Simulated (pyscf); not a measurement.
Structures and frequencies: ωB97X-D3(BJ)/def2-SVP in PySCF. MP2 and CC: frozen core, UHF for open shells. ΔMP2 is the change of the MP2 total energy from the triple- to the quadruple-zeta basis.

### Question
List the bond dissociation enthalpies at 298 K of H₃C–O–CH=O (SMILES COC=O) from CCSD(T)/def2-TZVPP + ΔMP2(QZVPP), from the weakest bond up.

### Answer
C–O to CH₃• + •O–CH=O: 91.8 kcal/mol; C–H to H₃C–O–C•=O + H•: 99.3 kcal/mol; C–H to •H₂C–O–CH=O + H•: 99.8 kcal/mol; C–O to H₃C–O• + •HC=O: 99.9 kcal/mol. Ring and multiple bonds, and those that leave no two simple radicals, are not listed. The radicals are drawn with the spin at the cut bond; how far it spreads was not checked. H₃C–O–CH=O lies 17.0 kcal/mol over its isomer H₃C–C(=O)–OH, and others may lie lower still (electronic energy, ωB97M-D3(BJ)). •H₂C–O–CH=O lies 18.3 kcal/mol over its isomer •H₂C–C(=O)–OH, and others may lie lower still (electronic energy, ωB97M-D3(BJ)). Other isomers of •O–CH=O were not searched in full and may lie lower. The CCSD(T) − MP2 part came from the unnamed code, without density fitting, on the same reference.
